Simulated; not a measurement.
Results of HSE06 (PAW) for SrZrN₂ (R-3m, No. 166; cell taken from a computed entry).

Numerical settings: plane-wave cutoff 460 eV, 8×8×8 k mesh, Fermi–Dirac smearing 0.01 eV, scalar-relativistic PAW data made under PBE.

Cell (relaxed with PBEsol):

SrZrN₂ has the trigonal space group R-3m, hexagonal axes (No. 166), Pearson symbol hR4. Cell: a = b = 3.3466 Å, c = 17.6118 Å, α = β = 90.00°, γ = 120.00°. Sr on 3a is surrounded by 6 N at 2.610 Å (octahedral). Zr on 3b is surrounded by 6 N at 2.264 Å (octahedral). N on 6c is coordinated by 3 Zr at 2.264 Å and 3 Sr at 2.610 Å (octahedral). (Neighbours: up to the widest gap in distance over summed covalent radii, below 1.35, at either atom; cation-cation and far metal-metal contacts left out.)
(The calculation used a cell of 4 atoms; values per cell refer to that cell.)

Give the computed band gap, smallest direct gap on the k points sampled and direct gap at Γ.


- band gap = 1.14 eV (on the SCF k mesh)
- smallest direct gap on the k points sampled = 1.69 eV
- direct gap at Γ = 3.55 eV

Note: cell and atoms aren't relaxed at this level (largest force component 0.07 eV/Å, pressure 2.1 GPa).

Spin–orbit coupling is not included.

It cost roughly 7 core-minutes of CPU time.

The program is a first-principles code.
